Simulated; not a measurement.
Scan of [OH···H···F], doublet

Starting geometry:

```xyz
4

O    -1.2302   -0.0252    0.0000
H    -1.4795    0.9013    0.0000
H    -0.2706   -0.0252    0.0000
F     1.1288   -0.0252    0.0000
```

From there H3 is moved from one fragment to the other while all else, the fragments' distance too, stays fixed, so the hump isn't the reaction's barrier; atoms are numbered as listed. Energies are in eV, counted from the starting geometry at the same level.

Basis cc-pVDZ. Only valence electrons are correlated (noble-gas cores frozen). Prefix R: restricted or restricted open-shell reference; prefix U: unrestricted.

Coupled cluster chose its determinant by trial CCSD, here up to 0.70 eV above the lowest Hartree–Fock solution of its kind, and MP2 stands on that determinant too. A value is left out where its run failed or describes another state than the reference as far as symmetry and spin tell, or, spin-broken singlets apart, can't be checked. The reference follows the lowest state, whose symmetry changes from A' to A'' between 1.174 and 1.245.

Full CI isn't at hand for all of this; UCCSDT(Q) serves as the reference, and is uncertain by about the last step of the cluster series. The frozen core follows each run's orbitals, which can shift R against U totals by a few meV.

| distance O1-H3 (Å) | UCCSDT(Q) | error RMP2 | error UMP2 | error UCCSD | error RCCSD(T) | error BCCD(T) | error UCCSDT |
| --- | --- | --- | --- | --- | --- | --- | --- |
| 0.892 | 0.148 | -0.053 | -0.035 | -0.018 | -0.007 | -0.004 | -0.002 |
| 0.960 | 0.000 | 0.000 | 0.000 | 0.000 | 0.000 | 0.000 | 0.000 |
| 1.031 | 0.043 | 0.083 | 0.060 | 0.025 | 0.005 | 0.006 | 0.004 |
| 1.102 | 0.108 | 0.203 | 0.117 | 0.049 | 0.016 | 0.013 | 0.009 |
| 1.174 | 0.056 | – | 0.061 | 0.051 | 0.020 | 0.013 | 0.010 |
| 1.245 | -0.309 | -0.125 | -0.104 | 0.000 | 0.000 | 0.002 | 0.003 |
| 1.316 | -0.657 | -0.131 | -0.109 | -0.010 | -0.003 | -0.001 | 0.002 |
| 1.388 | -0.904 | -0.130 | -0.109 | -0.018 | -0.005 | -0.003 | 0.000 |
| 1.459 | -0.949 | -0.128 | -0.106 | -0.027 | -0.007 | -0.004 | -0.001 |

Errors are those of relative energies. In total energy the starting point itself misses UCCSDT(Q) by: RMP2 0.787, UMP2 0.766, UCCSD 0.167, RCCSD(T) 0.034, BCCD(T) 0.030, UCCSDT 0.019 eV.

Spread of the error over the points with a reference, to 1.459 Å (largest less smallest): UCCSDT 0.012, BCCD(T) 0.018, RCCSD(T) 0.027, UCCSD 0.078, UMP2 0.226, RMP2 0.334 (8 of 9 points) eV.

Run times: 176 timed runs behind this (inputs of 4 atoms) took 0.36 to 60 s of wall time each (median 5.3 s), on one thread of Arm Neoverse V1. Among them: BCCD(T)/cc-pVDZ (9 runs), 3.4 to 8 s each; CCSD(T)/cc-pVDZ (18 runs), 6 to 9.5 s each; CCSDT(Q)/cc-pVDZ (18 runs), 39 to 60 s each. Launch command: `dft run in.yaml --threads 1 --pin off --events-out ev --progress --plain --max-ram 2393MiB`. This isn't a like-for-like benchmark. The hosts were shared with other jobs. The program was a development build.
